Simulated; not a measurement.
Input for the program: R-CCSD(T)/aug-cc-pVTZ on CH2O (SMILES C=O).

Input:
```yaml
crystal:
  periodic: [false, false, false]
  atoms:
    - {symbol: C, position_ang: [-0.61914243, -0.37478473, -0.57035538]}
    - {symbol: O, position_ang: [-1.39325500, -0.21363243, 0.33586848]}
    - {symbol: H, position_ang: [-0.95441250, -0.37809549, -1.62224821]}
    - {symbol: H, position_ang: [0.46163156, -0.52699364, -0.39654953]}
basis:
  gaussian:
    orbitals: aug-cc-pVTZ
magnetization: {spin_polarized: false}
correlation: {method: ccsd_t, electrons: outside_noble_gas}
scf: {lower_state_search: off}
```

The head of its log:

```
WARN dft: RAYON_NUM_THREADS=1 ignored (pool sized by the plan → 1); use --threads N
Functional definition: HF
these checks for a lower state are left out or cut short: stability, starts, cluster_reference, orbital_swaps, neighbouring_geometries, increment
integrals: 0.28 GiB planned
805 factors; integrals over basis functions are off by at most 1.1e-3 eV
mean field: 0.23 GiB planned
mean field evaluation 1: about -3097.7576 eV, gradient 3.2e1 eV
mean field evaluation 2: about -3097.7579 eV, gradient 3.2e1 eV
mean field evaluation 4: about -3099.7324 eV, gradient 2.3e0 eV
mean field evaluation 8: about -3099.7589 eV, gradient 1.4e-1 eV
mean field -3099.75897643 eV, -113.9140412918 hartree, gradient 3.3e-6 eV, S^2 0.000000; 0 other end points of the search recorded, 0 dependent functions left out
2 core orbitals not correlated
reference -3099.75897643 eV, -113.9140412918 hartree; 6, 6 occupied and 130, 130 virtual orbitals, 805 factors
```

Task: Give the final energy of this run.

Result: -114.3428 hartree (reference determinant -113.9140, T1 diagnostic 0.016).
